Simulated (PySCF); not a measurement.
Gas-phase reaction: C4H8 (trans-2-butene) ⇌ C4H6 (cyclic) + 2 H

Method: PySCF energies plus ideal-gas RRHO corrections (1 bar). Table values come from the NASA 1993 polynomials. † marks an energy on the PBE0/def2-TZVP geometry and frequencies; other levels use their own. MP2 freezes the core. 6-31G* has spherical d functions here. Open shells (unrestricted): H (multiplicity 2); the rest are closed-shell singlets. B3LYP is the form with VWN-RPA correlation. MP2 isn't extrapolated to the basis-set limit; its ΔH°(298 K) is 564.4 kJ in def2-SVP and 579.5 kJ in def2-TZVPP. The harmonic model lacks anharmonicity and excited electronic states, which grow with temperature; levels with a mode under 35 cm⁻¹ are left out. Internal rotation in C4H8 (trans-2-butene) is treated as a harmonic vibration of one conformer, which makes the entropy rough. The table's entry may be an old estimate for C4H8 (trans-2-butene), C4H6 (cyclic) (not checked at source).

log10 K (1 bar standard state):

| T (K) | table | B3LYP/6-31G* | BLYP/def2-TZVP† | HF/6-31G* | MP2/def2-TZVPP† | PBE/def2-SVP |
|---|---|---|---|---|---|---|
| 500 | -52.8 | -53.8 | -52.7 | -42.9 | -50.0 | -49.9 |
| 1200 | -15.4 | -15.8 | -15.3 | -11.2 | -14.2 | -14.2 |
| 1600 | -8.6 | -8.9 | -8.6 | -5.5 | -7.7 | -7.7 |
| 1800 | -6.4 | -6.6 | -6.3 | -3.6 | -5.6 | -5.6 |
| 2500 | -1.3 | -1.5 | -1.3 | 0.7 | -0.8 | -0.8 |
Ten kJ in ΔG° is worth 1.04 decades in K at 500 K and 0.21 at 2500 K.
